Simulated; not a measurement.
Volume per atom (Å³) in related cells

A. Cu (fcc, Fm-3m)
B. Ta (bcc, Im-3m)

Plane-wave PAW calculations with the program, its default PAW set. Each column's cells are at rest at that level. The structures are the rest points that the relaxations reached, not proven lowest.

```tsv
system	PBE
A	11.96
B	18.30
```

With PBE the value of B exceeds that of A by 6.34 Å³.
